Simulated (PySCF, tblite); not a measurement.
Isomers of C5H12N (doublet state), one GFN2-xTB conformer each. Single-point energies are computed at B3LYP/pcH-1 (PySCF, gas phase, no added dispersion term), electronic only. GFN2-xTB treats the open shell by occupation alone, and not every SCF solution was tested for stability.

Question: Rank them by B3LYP/pcH-1 energy, lowest first (kJ/mol).
A. `[CH3:1][CH:2][C@@H:3]([CH3:4])[NH:5][CH3:6]` (doublet state) with C1–C2–C3–C4 -78°, C2–C3–N5–C6 72°
B. `[CH3:1][CH:2][N:3]([CH3:4])[CH2:5][CH3:6]` (doublet state) with C1–C2–N3–C4 28°, C2–N3–C5–C6 -74°
C. `[CH2:1][CH2:2][C@H:3]([CH3:4])[NH:5][CH3:6]` (doublet state) with H–C1–C2–C3 71° and -134°, C1–C2–C3–C4 -174°, C2–C3–N5–C6 -67°
D. `[CH3:1][N:2][CH2:3][CH:4]([CH3:5])[CH3:6]` (doublet state) with C1–N2–C3–C4 91°, N2–C3–C4–C5 -177°
E. `[CH3:1][CH2:2][N:3][CH:4]([CH3:5])[CH3:6]` (doublet state) with C1–C2–N3–C4 165°, C2–N3–C4–C5 108°
F. `[CH2:1][CH2:2][NH:3][CH:4]([CH3:5])[CH3:6]` (doublet state) with H–C1–C2–N3 -94° and 66°, C1–C2–N3–C4 -83°, C2–N3–C4–C5 156°

Answer: E (0.0), B (14.2), D (16.4), A (28.4), F (41.7), C (62.7).

As drawn, the highest has an N–H bond, which the lowest lacks. Neighbours under 21 kJ/mol apart (CC[N]C(C)C and C[CH]N(C)CC; C[CH]N(C)CC and C[N]CC(C)C; C[N]CC(C)C and C[CH][C@@H](C)NC; C[CH][C@@H](C)NC and [CH2]CNC(C)C) can change places with a better method, another conformer or zero-point energy. GFN2-xTB itself gives, in the same order: 10.8, 0.0, 10.9, 51.3, 67.6, 55.9. GFN2-xTB puts C[CH]N(C)CC lowest instead; measured from each level's own lowest isomer, the values differ by up to 25.9 kJ/mol ([CH2]CNC(C)C: 67.6 against 41.7).

What happens when harmonic zero-point energies from GFN2-xTB frequencies are added?

| SMILES | ZPE (kJ/mol) | electronic (kJ/mol) | with ZPE (kJ/mol) |
| --- | --- | --- | --- |
| CC[N]C(C)C | 418.7 | 0.0 | 0.0 |
| C[CH]N(C)CC | 420.6 | 14.2 | 16.2 |
| C[N]CC(C)C | 419.8 | 16.4 | 17.5 |
| C[CH][C@@H](C)NC | 418.2 | 28.4 | 27.9 |
| [CH2]CNC(C)C | 418.5 | 41.7 | 41.5 |
| [CH2]C[C@H](C)NC | 418.9 | 62.7 | 63.0 |

The zero-point energies span 2.4 kJ/mol. The order is unchanged.

Wall time of the runs with 18 atoms in the input: PySCF (6 runs), 48 to 62 s each. They ran on one thread of various Arm Neoverse and Intel Xeon processors. Each time covers all that its run computed. The hosts were shared with other jobs, which can slow a run.
